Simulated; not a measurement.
We consider litharge PbO, described by G0W0@PBEsol (plane waves, hard PAW, contour deformation).

The cell has the measured lattice parameters. Conventional cell: a = 3.9750 Å, b = 3.9750 Å, c = 5.0230 Å, α = 90.00°, β = 90.00°, γ = 90.00°.

The quasiparticle gap at Γ at a fixed k mesh 2×2×2:

| response cutoff | value (eV) |
|---|---|
| 150 eV, 608 empty bands | 3.010 |
| 200 eV, 936 empty bands | 3.081 |
| 250 eV, 1309 empty bands | 3.121 |
| 300 eV, 1720 empty bands | 3.145 |

**Question.** Taking the value to converge with the response cutoff E as E^(−3/2), extrapolate from the last two rows.

**Answer.** With y = y∞ + c/w and weights w = 3953 and 5196 for the last two rows, y∞ = (w2 y2 − w1 y1)/(w2 − w1) = (5196 × 3.145 − 3953 × 3.121)/1243 = 3.221 eV, which lies 0.076 beyond the last row. Successive pairs of rows give 3.213, 3.222, 3.221. The limit also hangs on the law assumed, so its last digits aren't firm.

The other settings are not extrapolated, so this is the limit in one setting alone.

The smallest gap on this mesh is indirect, from Γ to the zone corner M (½, ½, 0), and is 1.78 eV at the 300 eV cutoff.

Spin–orbit coupling is not included; with these elements it can move the gap by several tenths of an eV or more.

Note: filled d or f shells below the valence bands can shift G0W0 gaps through exchange with them, which wasn't tested here.
